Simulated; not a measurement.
The N1–N2 bond of N2 is stretched (multiplicity 1).


Correlated levels freeze the cores.

The values were computed with an electronic-structure code (Gaussian basis) for Hartree–Fock, density functionals and correlated methods.

Natural occupations of CASSCF(10,8)/cc-pVTZ:

```json
[
 {"R (Å)": "1.091", "occupations": "1.996 1.990 1.983 1.943 1.943 0.064 0.064 0.019"},
 {"R (Å)": "1.909", "occupations": "1.997 1.994 1.744 1.425 1.425 0.578 0.578 0.260"},
 {"R (Å)": "4.364", "occupations": "2.000 2.000 1.012 1.001 1.001 0.999 0.999 0.988"}
]
```

Task: Count the electrons that have left the 5 most occupied orbitals, and the effectively unpaired electrons Σ min(n, 2 − n).

Result: 
- R = 1.091 Å: 0.15 electrons in the weakly occupied orbitals, 0.29 unpaired
- R = 1.909 Å: 1.42 electrons in the weakly occupied orbitals, 2.83 unpaired
- R = 4.364 Å: 2.98 electrons in the weakly occupied orbitals, 5.97 unpaired
Each bonding pair that breaks into one electron on either fragment adds two; pairs that stay whole add only the little that their own correlation moves into empty orbitals.

The program is a quantum-chemistry and plane-wave code.
